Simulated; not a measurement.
C3H5NS can be A, `CSC1C=N1`, or B, `CC1(S)C=N1`.

Program: an electronic-structure code. Geometries: PBE0-D4/def2-TZVP. ΔE: electronic, gas phase. CCSD(T)/CBS is the MP2 limit (def2-TZVPP, def2-QZVPP) plus CCSD(T) − MP2 in def2-TZVPP, frozen cores. Functionals use def2-TZVPP. B3LYP here is the variant with VWN-RPA as its local correlation; programs differ in this. One conformer a species, not always the lowest.

A:

```xyz
10

C    -0.365    0.995   -1.464
S     0.724   -0.335   -0.927
C     0.408   -0.281    0.811
C     0.325   -1.485    1.594
N    -0.809   -1.011    1.392
H    -0.087    1.940   -0.995
H    -1.404    0.756   -1.239
H    -0.243    1.089   -2.543
H     0.655    0.662    1.294
H     0.797   -2.331    2.078
```

B:

Z-matrix (Å, degrees):
```
C
C 1 1.500
H 1 1.090 2 110.0
H 1 1.093 2 110.4 3 -119.8
H 1 1.093 2 110.9 3 120.3
S 2 1.801 1 111.2 3 177.6
C 2 1.432 1 123.9 3 -23.7
N 2 1.509 1 119.0 3 36.0
H 6 1.341 2 96.3 1 -178.5
H 7 1.084 2 153.0 1 -83.4
```

(1) Which is lower in electronic energy at CCSD(T)/CBS, and by how much? (Estimate.)

(2) Give E(B) − E(A) in kJ/mol with B3LYP, CCSD/def2-TZVPP, MP2/def2-TZVPP, B3LYP-D4, B2PLYP, HF/def2-TZVPP, ωB97M-V. (An estimate is asked.)

Largest T1 diagnostic: 0.012.

Results:

(1) The program gave: B, by 14.3 kJ/mol.

(2) The calculation gave: B3LYP -9.6, CCSD/def2-TZVPP -15.0, MP2/def2-TZVPP -15.5, B3LYP-D4 -11.9, B2PLYP -11.5, HF/def2-TZVPP -10.9, ωB97M-V -12.5. None reverses the order clearly.

In def2-TZVPP, CCSD(T) changes the Hartree–Fock value by −4.3 kJ/mol (the triples alone add −0.2 kJ/mol) and MP2 changes it by −4.7 kJ/mol.

Wall-clock times of runs on species here (10 atoms): PBE0-D4/def2-TZVPP single point (2 runs), 1.6 to 1.9 s each; B97M-V/def2-TZVPP single point, 3.9 s; PBE0-D4/def2-TZVP relaxation (2 runs), 18 to 20 s each; PBE0-D4/def2-TZVP vibrational analysis, 84 s. They ran on 4 threads of Arm Neoverse V2 or Intel Xeon Platinum 8488C. The hosts were shared, so the times are rough. The program was a development build.
